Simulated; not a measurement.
in.yaml

```yaml
crystal:
  periodic: [false, false, false]
  atoms:
    - {symbol: O, position_ang: [0.000000, 0.000000, 0.000000]}
    - {symbol: C, position_ang: [0.000000, 0.000000, 1.195530]}
basis:
  gaussian: {orbitals: 6-31G}
magnetization: {spin_polarized: true, initial_magnetization: 4}
hamiltonian: {xc: {name: B3LYP}, pseudopotentials: {relativity: none}}
correlation: {method: ccsd, electrons: valence}
output: {forces: true}
```

```sh
$ dft run in.yaml --threads 1 --pin off --events-out ev --progress --plain --max-ram 2393MiB
```

Log:

```
205 factors; integrals over basis functions are off by at most 1.1e-4 eV
mean field evaluation 1: about -3069.9608 eV, gradient 8.1e0 eV
mean field evaluation 2: about -3069.9598 eV, gradient 8.1e0 eV
mean field evaluation 4: about -3070.5253 eV, gradient 1.2e0 eV
mean field evaluation 8: about -3070.5348 eV, gradient 1.1e-2 eV
mean field evaluation 16: about -3070.5348 eV, gradient 2.1e-6 eV
mean field -3070.53481306 eV, -112.8400730966 hartree, gradient 2.1e-6 eV, S^2 6.003179; 0 other end points of the search recorded, 0 dependent functions left out
2 core orbitals not correlated: weight in the atoms' cores, before any rotation towards them, 1.000 or more for the frozen orbitals, at most 0.000 for the correlated occupied ones
reference -3057.37867469 eV, -112.3565939291 hartree; 7, 3 occupied and 9, 13 virtual orbitals, 205 factors
second order -2.82659398 eV of doubles, -0.15864715 eV of singles
cycle   1  -3.14896697 eV  change   -1.7e-1 eV  update   3.5e-2
cycle   2  -3.23513787 eV  change   -8.6e-2 eV  update   1.3e-2
cycle   3  -3.26384205 eV  change   -2.9e-2 eV  update   5.2e-3
cycle   4  -3.26639124 eV  change   -2.5e-3 eV  update   1.8e-3
cycle   5  -3.26640782 eV  change   -1.7e-5 eV  update   5.0e-4
cycle   6  -3.26650612 eV  change   -9.8e-5 eV  update   1.7e-4
cycle   7  -3.26651262 eV  change   -6.5e-6 eV  update   6.2e-5
cycle   8  -3.26650680 eV  change    5.8e-6 eV  update   1.8e-5
cycle   9  -3.26650597 eV  change    8.3e-7 eV  update   5.2e-6
cycle  10  -3.26650565 eV  change    3.2e-7 eV  update   1.2e-6
the calculation of the forces begins
Total energy: -3060.64518034 eV, -112.4766357977 hartree
Atom 0 at     0.000000     0.000000     0.000000 Å, force     0.000000    -0.000000   -20.055734 eV/Å
Atom 1 at     0.000000     0.000000     1.195530 Å, force    -0.000000     0.000000    20.055734 eV/Å
Dipole moment:    -0.000000    -0.000000     0.151450 e Å
```

Forces (eV/Å):
```
O     0.000   0.000 -20.056
C     0.000   0.000  20.056
```

Ran on 1 thread of Arm Neoverse V1, shared host: 0.81 s wall, 0.12 GiB peak host memory.
